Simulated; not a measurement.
# The pair N₂···CH₃Cl: a pair, distance and slip, part 2 of 2

A grid of calculations on the pair N₂···CH₃Cl, to see where the energy is lowest and how it rises around there.

RKS CAM-B3LYP-D4/def2-SVPD.

## 3. Reference: CH3Cl by itself, as typed

File input.yaml:

```yaml
crystal:
  periodic: [false, false, false]
  atoms:
    - { symbol: C, position_ang: [-0.037212, -0.15258, 1.152676] }
    - { symbol: Cl, position_ang: [-1.223001, 1.027374, 0.521046] }
    - { symbol: H, position_ang: [0.542571, -0.539773, 0.310439] }
    - { symbol: H, position_ang: [-0.582675, -0.961289, 1.647879] }
    - { symbol: H, position_ang: [0.615631, 0.359506, 1.865645] }
basis:
  gaussian: { orbitals: def2-SVPD }
hamiltonian:
  xc: { name: CAM-B3LYP }
  dispersion: d4
output:
  forces: true
```

The run is started by

```
dft run input.yaml --threads 1 --pin off --max-ram 2560MiB --backend cpu --events-out ev --progress --plain --runs-dir out
```

The program printed (excerpt; [...] marks lines left out):

```text
Warning: RAYON_NUM_THREADS=1 ignored (pool sized by the plan → 1); use --threads N
[...]
Functional definition: CAM-B3LYP
[...]
637 factors; their error is unknown
260 factors; integrals over basis functions are off by at most 1.3e-5 eV
[...]
mean field -13603.76137442 eV, -499.9290095493 hartree, gradient 2.2e-5 eV, S^2 0.000000; 0 other end points of the search recorded, 0 dependent functions left out
[...]
reference -13603.76147619 eV, -499.9290132894 hartree; 13, 13 occupied and 58, 58 virtual orbitals, 637 factors
Total energy: -13603.80202656 eV, -499.9305034878 hartree
Atom 0 at    -0.037212    -0.152580     1.152676 Å, force    -0.037013     0.033937    -0.004130 eV/Å
Atom 1 at    -1.223001     1.027374     0.521046 Å, force    -0.005863     0.004053     0.007797 eV/Å
Atom 2 at     0.542571    -0.539773     0.310439 Å, force     0.025534    -0.023663     0.004122 eV/Å
Atom 3 at    -0.582675    -0.961289     1.647879 Å, force     0.007970    -0.007869    -0.003978 eV/Å
Atom 4 at     0.615631     0.359506     1.865645 Å, force     0.009373    -0.006458    -0.003811 eV/Å
Dipole moment:     0.275960    -0.274601     0.146962 e Å
```

It took 1.4 s on 1 thread of Arm Neoverse V2, shared host; peak memory 0.12 GiB.

## 4. The part N₂ alone, at the geometry typed

File input.yaml:

```yaml
crystal:
  periodic: [false, false, false]
  atoms:
    - { symbol: "N", position_ang: [0.507033, -0.092754, -2.278047] }
    - { symbol: "N", position_ang: [0.177554, 0.359418, -3.219537] }
basis:
  gaussian: { orbitals: def2-SVPD }
hamiltonian:
  xc: { name: CAM-B3LYP }
  dispersion: d4
output:
  forces: true
```

The run is started by

```
dft run input.yaml --threads 1 --pin off --max-ram 2560MiB --backend cpu --events-out ev --progress --plain --runs-dir out
```

The program printed (excerpt; [...] marks lines left out):

```text
Warning: RAYON_NUM_THREADS=1 ignored (pool sized by the plan → 1); use --threads N
[...]
[... 1 set-up line as earlier in the session ...]
[...]
350 factors; their error is unknown
114 factors; integrals over basis functions are off by at most 1.8e-5 eV
[...]
mean field -2976.93018215 eV, -109.4001663581 hartree, gradient 1.1e-6 eV, S^2 0.000000; 0 other end points of the search recorded, 0 dependent functions left out
[...]
reference -2976.93025758 eV, -109.4001691302 hartree; 7, 7 occupied and 33, 33 virtual orbitals, 350 factors
Total energy: -2976.93806853 eV, -109.4004561773 hartree
Atom 0 at     0.507033    -0.092754    -2.278047 Å, force     0.002897    -0.003976     0.008278 eV/Å
Atom 1 at     0.177554     0.359418    -3.219537 Å, force    -0.002897     0.003976    -0.008278 eV/Å
Dipole moment:    -0.000000     0.000000    -0.000000 e Å
```

It took 0.42 s on 1 thread of Arm Neoverse V2, shared host; peak memory 0.073 GiB.

## 5. Setting up the map

The axes are (1) separation of Cl4 and N1 along their line in the relaxed pair: 9 values from 2.920 to 4.320 Å; (2) sideways slip of N1, N2: 9 values from −3.00 Å.

Nothing else is relaxed (both partners rigid). Energies count from the two partners far apart, frozen as in the relaxed pair, each in its own basis (no counterpoise correction). Points are written as (first, second).

Of the runs on the grid, 3 are shown in the steps below; the others differ only in the two coordinates.

## 6. The run at (2.996 Å, 0.00 Å)

File input.yaml:

```yaml
crystal:
  periodic: [false, false, false]
  atoms:
    - { symbol: "N", position_ang: [0.26813, 0.061926, -1.891516] }
    - { symbol: "N", position_ang: [-0.06135, 0.514098, -2.833006] }
    - { symbol: C, position_ang: [-0.037212, -0.15258, 1.152676] }
    - { symbol: Cl, position_ang: [-1.223001, 1.027374, 0.521046] }
    - { symbol: H, position_ang: [0.542571, -0.539773, 0.310439] }
    - { symbol: H, position_ang: [-0.582675, -0.961289, 1.647879] }
    - { symbol: H, position_ang: [0.615631, 0.359506, 1.865645] }
basis:
  gaussian: { orbitals: def2-SVPD }
hamiltonian:
  xc: { name: CAM-B3LYP }
  dispersion: d4
output:
  forces: true
```

The run is started by

```
dft run input.yaml --threads 1 --pin off --max-ram 2560MiB --backend cpu --events-out ev --progress --plain --runs-dir out
```

The program printed (excerpt; [...] marks lines left out):

```text
Warning: RAYON_NUM_THREADS=1 ignored (pool sized by the plan → 1); use --threads N
[...]
[... 1 set-up line as earlier in the session ...]
[...]
987 factors; their error is unknown
369 factors; integrals over basis functions are off by at most 1.7e-5 eV
[...]
mean field -16580.67320110 eV, -609.3285013566 hartree, gradient 4.2e-5 eV, S^2 0.000000; 0 other end points of the search recorded, 0 dependent functions left out
[...]
reference -16580.67332630 eV, -609.3285059575 hartree; 20, 20 occupied and 91, 91 virtual orbitals, 987 factors
Total energy: -16580.75922635 eV, -609.3316627260 hartree
Atom 0 at     0.268130     0.061926    -1.891516 Å, force     0.068113    -0.005908    -0.346352 eV/Å
Atom 1 at    -0.061350     0.514098    -2.833006 Å, force     0.018649    -0.013552    -0.021521 eV/Å
Atom 2 at    -0.037212    -0.152580     1.152676 Å, force     0.014694    -0.027696     0.090671 eV/Å
Atom 3 at    -1.223001     1.027374     0.521046 Å, force    -0.044704     0.014518     0.161806 eV/Å
Atom 4 at     0.542571    -0.539773     0.310439 Å, force    -0.035208     0.015125     0.102753 eV/Å
Atom 5 at    -0.582675    -0.961289     1.647879 Å, force    -0.008638     0.011021     0.006663 eV/Å
Atom 6 at     0.615631     0.359506     1.865645 Å, force    -0.012906     0.006491     0.005980 eV/Å
Dipole moment:     0.270830    -0.267113     0.129333 e Å
```

Run time: 3.7 s. Hardware: 1 thread of Arm Neoverse V2, shared host; peak memory 0.23 GiB.

That is −0.019 eV from the zero.

## 7. Point (3.450 Å, −1.50 Å)

Edit input.yaml of step 6 so:

```diff
@@ -3,4 +3,4 @@
   atoms:
-    - { symbol: "N", position_ang: [0.26813, 0.061926, -1.891516] }
-    - { symbol: "N", position_ang: [-0.06135, 0.514098, -2.833006] }
+    - { symbol: "N", position_ang: [-0.335991, 0.811007, -3.12846] }
+    - { symbol: "N", position_ang: [-0.66547, 1.263179, -4.069951] }
     - { symbol: C, position_ang: [-0.037212, -0.15258, 1.152676] }
```

The run is started by

```
dft run input.yaml --threads 1 --pin off --max-ram 2560MiB --backend cpu --events-out ev --progress --plain --runs-dir out
```

The program printed (excerpt; [...] marks lines left out):

```text
Warning: RAYON_NUM_THREADS=1 ignored (pool sized by the plan → 1); use --threads N
[...]
[... 1 set-up line as earlier in the session ...]
[...]
987 factors; their error is unknown
374 factors; integrals over basis functions are off by at most 1.4e-5 eV
[...]
mean field -16580.71180628 eV, -609.3299200707 hartree, gradient 2.1e-5 eV, S^2 0.000000; 0 other end points of the search recorded, 0 dependent functions left out
[...]
reference -16580.71194036 eV, -609.3299249982 hartree; 20, 20 occupied and 91, 91 virtual orbitals, 987 factors
Total energy: -16580.77508097 eV, -609.3322453727 hartree
Atom 0 at    -0.335991     0.811007    -3.128460 Å, force     0.039557    -0.042609     0.041161 eV/Å
Atom 1 at    -0.665470     1.263179    -4.069951 Å, force    -0.030694     0.030554    -0.016320 eV/Å
Atom 2 at    -0.037212    -0.152580     1.152676 Å, force    -0.034517     0.033815    -0.017084 eV/Å
Atom 3 at    -1.223001     1.027374     0.521046 Å, force    -0.006950     0.005265     0.006373 eV/Å
Atom 4 at     0.542571    -0.539773     0.310439 Å, force     0.020230    -0.017052    -0.007233 eV/Å
Atom 5 at    -0.582675    -0.961289     1.647879 Å, force     0.005810    -0.005337    -0.003474 eV/Å
Atom 6 at     0.615631     0.359506     1.865645 Å, force     0.006564    -0.004636    -0.003423 eV/Å
Dipole moment:     0.276093    -0.274675     0.146609 e Å
```

It took 3.9 s on 1 thread of Arm Neoverse V2, shared host; peak memory 0.22 GiB.

That is −0.035 eV from the zero.

## 8. Point (3.450 Å, 0.00 Å)

Edit input.yaml of step 7 so:

```diff
@@ -3,4 +3,4 @@
   atoms:
-    - { symbol: "N", position_ang: [-0.335991, 0.811007, -3.12846] }
-    - { symbol: "N", position_ang: [-0.66547, 1.263179, -4.069951] }
+    - { symbol: "N", position_ang: [0.494089, -0.084373, -2.257104] }
+    - { symbol: "N", position_ang: [0.16461, 0.367798, -3.198595] }
     - { symbol: C, position_ang: [-0.037212, -0.15258, 1.152676] }
```

The run is started by

```
dft run input.yaml --threads 1 --pin off --max-ram 2560MiB --backend cpu --events-out ev --progress --plain --runs-dir out
```

The program printed (excerpt; [...] marks lines left out):

```text
Warning: RAYON_NUM_THREADS=1 ignored (pool sized by the plan → 1); use --threads N
[...]
[... 1 set-up line as earlier in the session ...]
[...]
987 factors; their error is unknown
369 factors; integrals over basis functions are off by at most 1.9e-5 eV
[...]
mean field -16580.74344631 eV, -609.3310828202 hartree, gradient 2.3e-5 eV, S^2 0.000000; 0 other end points of the search recorded, 0 dependent functions left out
[...]
reference -16580.74357481 eV, -609.3310875428 hartree; 20, 20 occupied and 91, 91 virtual orbitals, 987 factors
Total energy: -16580.82029046 eV, -609.3339067908 hartree
Atom 0 at     0.494089    -0.084373    -2.257104 Å, force     0.000493     0.001217    -0.010002 eV/Å
Atom 1 at     0.164610     0.367798    -3.198595 Å, force     0.001348    -0.001603     0.002144 eV/Å
Atom 2 at    -0.037212    -0.152580     1.152676 Å, force     0.001029    -0.001381     0.002358 eV/Å
Atom 3 at    -1.223001     1.027374     0.521046 Å, force    -0.000497    -0.000021     0.002870 eV/Å
Atom 4 at     0.542571    -0.539773     0.310439 Å, force    -0.001663     0.000910     0.003548 eV/Å
Atom 5 at    -0.582675    -0.961289     1.647879 Å, force     0.000245     0.001121    -0.000361 eV/Å
Atom 6 at     0.615631     0.359506     1.865645 Å, force    -0.000956    -0.000243    -0.000558 eV/Å
Dipole moment:     0.274575    -0.270662     0.130271 e Å
```

Run time: 4 s. Hardware: 1 thread of Arm Neoverse V2, shared host; peak memory 0.23 GiB.

Energy on the map's scale: −0.080 eV.

## 9. The map

81 points were computed. Energies in eV, from the two partners far apart, frozen as in the relaxed pair, each in its own basis (no counterpoise correction):

```
sideways slip of N1, N2 (Å) ↓, separation of Cl4 and N1 along their line in the relaxed pair (Å) →   2.920   2.996   3.121   3.274   3.450   3.645   3.856   4.081   4.320
                                                                                              3.00   0.626   0.478   0.297   0.153   0.056   0.003  −0.022  −0.030  −0.029
                                                                                              2.25   1.184   0.906   0.568   0.303   0.127   0.028  −0.019  −0.036  −0.038
                                                                                              1.50   1.088   0.819   0.497   0.247   0.087  −0.001  −0.041  −0.052  −0.049
                                                                                              0.75   0.419   0.296   0.150   0.039  −0.028  −0.060  −0.069  −0.064  −0.054
                                                                                              0.00   0.012  −0.019  −0.052  −0.073  −0.080  −0.077  −0.068  −0.057  −0.045
                                                                                             −0.75  −0.029  −0.042  −0.055  −0.061  −0.060  −0.055  −0.047  −0.039  −0.030
                                                                                             −1.50  −0.024  −0.029  −0.034  −0.036  −0.035  −0.032  −0.027  −0.022  −0.018
                                                                                             −2.25  −0.021  −0.021  −0.021  −0.020  −0.018  −0.016  −0.013  −0.011  −0.008
                                                                                             −3.00  −0.012  −0.011  −0.010  −0.009  −0.007  −0.006  −0.005  −0.004  −0.003
```

The largest force on an atom (eV/Å) at each point:

```
sideways slip of N1, N2 (Å) ↓, separation of Cl4 and N1 along their line in the relaxed pair (Å) →  2.920  2.996  3.121  3.274  3.450  3.645  3.856  4.081  4.320
                                                                                              3.00   2.05   1.67   1.19   0.76   0.44   0.22   0.12   0.10   0.09
                                                                                              2.25   3.05   2.51   1.79   1.16   0.68   0.36   0.17   0.11   0.09
                                                                                              1.50   3.80   2.99   1.97   1.14   0.57   0.29   0.14   0.09   0.09
                                                                                              0.75   2.02   1.57   1.02   0.58   0.27   0.11   0.04   0.07   0.08
                                                                                              0.00   0.47   0.35   0.21   0.09   0.01   0.04   0.06   0.06   0.06
                                                                                             −0.75   0.26   0.19   0.11   0.08   0.07   0.06   0.06   0.05   0.04
                                                                                             −1.50   0.12   0.11   0.09   0.08   0.07   0.06   0.05   0.05   0.05
                                                                                             −2.25   0.06   0.06   0.06   0.06   0.05   0.05   0.05   0.05   0.05
                                                                                             −3.00   0.06   0.06   0.06   0.06   0.05   0.05   0.05   0.05   0.05
```

## 10. Results

What follows sums up all 2 parts.

| quantity | value |
| --- | --- |
| lowest point | (3.450 Å, 0.00 Å), −0.080 eV |
| highest computed point | (2.920 Å, 2.25 Å), 1.264 eV above the lowest |
| largest force on an atom (eV/Å) | 0.01 at (3.450 Å, 0.00 Å) to 3.80 at (2.920 Å, 1.50 Å); 0.01 at the lowest point |
| time for the whole task | 8.6 min on 1 thread, shared host |

**Reading.** The lowest computed point is at (3.450 Å, 0.00 Å), −0.080 eV from the two partners far apart, frozen as in the relaxed pair, each in its own basis (no counterpoise correction). The grid is coarse, so the lowest point of the scanned range may lie between grid points; coordinates that were held can hide deeper minima. No other kind of well shows on this grid. The highest computed point, (2.920 Å, 2.25 Å), lies 1.264 eV above the lowest. Round the minimum the valley is strongly tilted: raising the first coordinate shifts the best value of sideways slip of N1, N2 upwards (coupling k₁₂/√(k₁₁k₂₂) about −0.7). No counterpoise correction was made, so wells between separate parts tend to come out somewhat too deep.
